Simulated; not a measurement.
The input, for the program:

```yaml
crystal:
  periodic: [false, false, false]
  atoms:
    - {symbol: Cl, position_ang: [0.000000, 0.000000, 0.000000]}
    - {symbol: Mg, position_ang: [0.000000, 0.000000, 2.296700]}
basis:
  gaussian: {orbitals: aug-cc-pVDZ}
magnetization: {spin_polarized: true, initial_magnetization: 1}
correlation: {method: ccsd_t, electrons: outside_noble_gas}
accuracy: high
scf: {omitted_lower_state_checks: [cluster_reference]}
output: {forces: true}
```

```sh
$ dft run in.yaml --threads 1 --pin off --events-out ev --progress --plain --max-ram 2393MiB
```

Question: Roughly how long does this take on 1 thread of Arm Neoverse V1, shared host, and how much host memory?

Answer: 10 s wall and 0.28 GiB.

```
these checks for a lower state are left out or cut short: cluster_reference
990 factors; integrals over basis functions are off by at most 3.5e-9 eV
mean field evaluation 1: about -17936.1859 eV, gradient 1.0e1 eV
mean field evaluation 2: about -17936.1884 eV, gradient 1.0e1 eV
mean field evaluation 4: about -17937.2926 eV, gradient 1.4e0 eV
mean field evaluation 8: about -17937.3632 eV, gradient 1.1e-3 eV
mean field -17937.36315644 eV, -659.1859376176 hartree, gradient 1.8e-8 eV, S^2 0.750996; 0 other end points of the search recorded, 0 dependent functions left out
10 core orbitals not correlated: weight in the atoms' cores, before any rotation towards them, 1.000 or more for the frozen orbitals, at most 0.000 for the correlated occupied ones
reference -17937.36315644 eV, -659.1859376176 hartree; 5, 4 occupied and 39, 40 virtual orbitals, 990 factors
second order -4.40381278 eV of doubles, -0.00000000 eV of singles
cycle   1  -4.66454868 eV  change   -2.6e-1 eV  update   4.3e-2
cycle   2  -4.73953552 eV  change   -7.5e-2 eV  update   1.5e-2
cycle   3  -4.75844238 eV  change   -1.9e-2 eV  update   8.2e-3
cycle   4  -4.75651855 eV  change    1.9e-3 eV  update   2.8e-3
cycle   5  -4.75572123 eV  change    8.0e-4 eV  update   9.7e-4
cycle   6  -4.75591159 eV  change   -1.9e-4 eV  update   3.6e-4
cycle   7  -4.75601535 eV  change   -1.0e-4 eV  update   1.4e-4
cycle   8  -4.75601848 eV  change   -3.1e-6 eV  update   4.9e-5
cycle   9  -4.75601359 eV  change    4.9e-6 eV  update   1.8e-5
cycle  10  -4.75601363 eV  change   -3.5e-8 eV  update   5.5e-6
cycle  11  -4.75601382 eV  change   -2.0e-7 eV  update   2.1e-6
cycle  12  -4.75601406 eV  change   -2.4e-7 eV  update   8.5e-7
cycle  13  -4.75601429 eV  change   -2.3e-7 eV  update   2.9e-7
cycle  14  -4.75601427 eV  change    2.1e-8 eV  update   1.2e-7
cycle  15  -4.75601425 eV  change    2.5e-8 eV  update   4.4e-8
cycle  16  -4.75601428 eV  change   -3.1e-8 eV  update   2.3e-8
cycle  17  -4.75601428 eV  change   -2.3e-9 eV  update   1.4e-8
cycle  18  -4.75601443 eV  change   -1.5e-7 eV  update   5.5e-8
cycle  19  -4.75601444 eV  change   -4.2e-9 eV  update   1.4e-8
cycle  20  -4.75601444 eV  change   1.5e-10 eV  update   3.9e-9
cycle  21  -4.75601444 eV  change   3.1e-10 eV  update   1.3e-9
cycle  22  -4.75601444 eV  change  -1.0e-11 eV  update  4.3e-10
perturbative correction -0.12639581 eV, -0.0046449602 hartree
the calculation of the forces begins
mean field evaluation 16: about -17937.3632 eV, gradient 1.8e-8 eV
Total energy: -17942.24556668 eV, -659.3653628846 hartree
Atom 0 at     0.000000     0.000000     0.000000 Å, force    -0.000000    -0.000000     0.374728 eV/Å
Atom 1 at     0.000000     0.000000     2.296700 Å, force     0.000000     0.000000    -0.374728 eV/Å
Dipole moment:    -0.000000    -0.000000     0.792798 e Å
Checks for a lower state left out: cluster_reference
```

Forces (eV/Å):
```
Cl   0.000  0.000  0.375
Mg   0.000  0.000 -0.375
```
